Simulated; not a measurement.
## CFS2+: structure from calculated spectroscopic constants

These gas-phase data were calculated for one isomer of CFS2+ at PBE0-D3(BJ)/def2-SVP (harmonic, unscaled wavenumbers; equilibrium rotational constants with average atomic masses):

- rotational constants: 19.22, 2.255, 2.018 GHz
- all wavenumbers above 1500 cm⁻¹: 1564

Candidates:

(1) `FSC#[S+]`, a singlet
(2) `FC1=[S+]S1`, a singlet

Problem. Which candidate do the data belong to? Where the bands don't settle it, estimate the moments of inertia from typical bond lengths.

Solution. Candidate (1). The rotational constants decide: (2) would give 6.091, 5.435, 2.872 GHz.

The same quantities for all candidates:

```
     rotational constants (GHz)  wavenumbers above 1500 cm⁻¹  E above the lowest, PBE0-D3(BJ)/def2-SVP (kcal/mol)
(1)         19.22, 2.255, 2.018                         1564                                                  6.1
(2)         6.091, 5.435, 2.872                         1610                                                  0.0
```

Programs: an electronic-structure code.

Run times: 4 timed runs behind this (inputs of 4 atoms) needed 4.2 to 14 s of wall time each, on one thread of Intel Xeon 6975P-C (Granite Rapids). Launch command: `dft run input.yaml --threads 1 --pin off --max-ram 2610MiB --events-out events.jsonl --progress --plain --runs-dir runs`. The hosts were shared, and the program was a development build.
